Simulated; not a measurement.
`N=C(N)O` + CH₃OH → `COC(=N)O` + NH₃  (substitution at a C–N bond)

Isolated molecules relaxed with PBE0-D4/def2-TZVP; ΔE leaves out vibrations. CCSD(T)/CBS adds triple-zeta CCSD(T) − MP2 to the extrapolated MP2 energy (def2 sets, frozen cores). This one scheme is used for every species. DFT in def2-TZVPP. Each species was taken in one conformer, which may not be the lowest.

(1) Is it downhill or uphill in electronic energy at CCSD(T)/CBS, and by how much? (Best estimate.)

(2) What do these levels give: LDA (SPW92), B97M-V, BLYP, PBE0, MP2/def2-SVP, CCSD/def2-SVP? (Best estimate.)

(3) What do rigid-rotor, harmonic-oscillator terms from PBE0-D4/def2-TZVP frequencies (298.15 K, 1 bar) make of the CCSD(T)/CBS value? (Best estimate.)

Largest T1 diagnostic among the species: 0.013.

Answers

(1) Computed: Downhill: ΔE = -8.2 kJ/mol.

(2) Computed: LDA (SPW92) -9.0, B97M-V -11.8, BLYP -2.6, PBE0 -3.6, MP2/def2-SVP -7.8, CCSD/def2-SVP -7.2 kJ/mol.

(3) The program gave: ΔZPE = -1.2 kJ/mol, ΔH = -8.4 kJ/mol, ΔS = -21 J/(mol·K), ΔG = -2.0 kJ/mol.

In def2-TZVPP, CCSD(T) changes the Hartree–Fock value by −7.0 kJ/mol (the triples alone add −2.1 kJ/mol) and MP2 changes it by −5.4 kJ/mol. Leaving LDA and LC-ωPBE aside and taking each functional with its dispersion term where it has one, the values, not all of them listed here, spread over 6.6 kJ/mol, from B97M-V to HSE06-D4. LDA lies −4.8 kJ/mol from PBE without D4.

Wall-clock times of runs on species here (4 to 10 atoms): PBE0-D4/def2-TZVPP single point (4 runs), 0.46 to 2 s each; LC-wPBE/def2-TZVPP single point (3 runs), 0.75 to 1.9 s each; PBE0-D4/def2-TZVP relaxation (4 runs), 2.4 to 18 s each; PBE0-D4/def2-TZVP vibrational analysis (4 runs), 7.5 to 70 s each. They ran on 2 to 4 threads of AMD EPYC 7R13 or Arm Neoverse V2 (where recorded). Some hosts were shared with other jobs. The program was a development build.
